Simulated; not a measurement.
NaSr3: from a trial structure to a relaxed crystal

The calculation used an electronic-structure code, DFT PBE, scalar-relativistic, plane waves, PAW. Cutoff 420 eV, Γ-centred k mesh, Gaussian smearing, no spin polarisation in the final step.

NaSr3 was placed on the BiF3 (D0_3) structure type (Fm-3m, No. 225), with Na in place of Bi, Sr in place of F, at a guessed volume.

```
Na Sr
1.0
     0.00000    4.66010    4.66010
     4.66010    0.00000    4.66010
     4.66010    4.66010    0.00000
Na Sr
1 3
Direct
  0.00000 0.00000 0.00000
  0.50000 0.50000 0.50000
  0.25000 0.25000 0.25000
  0.75000 0.75000 0.75000
```

Cell and atoms relax at zero pressure; the relaxation can't lower the symmetry of the start.

Energies over the elements count from the elements' standard structures at the same level, with no empirical corrections.

(1) What does it relax into?

(2) What are its volume, energy, density and gap?

Answers

(1) It keeps Fm-3m (No. 225). The result has the BiF3 (D0_3) structure. Conventional cell: a = 9.390 Å. Around Na lie 8 Sr at 4.07 Å and 6 Sr at 4.69 Å; around Sr on Wyckoff site b (1 atom of the primitive cell) lie 8 Sr at 4.07 Å and 6 Na at 4.69 Å; Sr on Wyckoff site c (2 atoms of the primitive cell) is coordinated by 4 Na at 4.07 Å, 4 Sr at 4.07 Å and 6 Sr at 4.69 Å.

Space group Fm-3m (No. 225). a = 9.390 Å, b = 9.390 Å, c = 9.390 Å, α = 90.00°, β = 90.00°, γ = 90.00°
```csv
atom,site,symmetry,x,y,z
Na,4a,m-3m,0.0000,0.0000,0.0000
Sr,4b,m-3m,0.5000,0.0000,0.0000
Sr,8c,-43m,0.2500,0.7500,0.7500
```

(2) The volume per atom is 51.74 Å³, the density is 2.29 g/cm³ and the energy over the elements is 0.06 eV/atom. The gap on the 10×10×10 mesh is 0 eV (a metal).

The final run used a 10×10×10 mesh on its 4-atom cell and 0.10 eV smearing. For metals, differences of a few meV/atom aren't resolved. A later test with randomly moved atoms came back to it. 

Time and hardware: 5 of the runs behind this took 2.2 to 47 s of wall time each (median 2.9 s), on one thread of Intel Xeon Platinum 8175M (Skylake/Cascade Lake), where recorded. For example: PBE single point (2 runs, 4 to 8 atoms), 2.8 to 38 s each; PBE cell relaxation (4 atoms), 47 s. Launch command of the longest: `dft run input.yaml --threads 1 --pin off --max-ram 2560MiB --backend cpu --events-out ev --progress --plain --runs-dir out`. This isn't a like-for-like benchmark. Some hosts were shared, so the times are rough. The program was a development build.
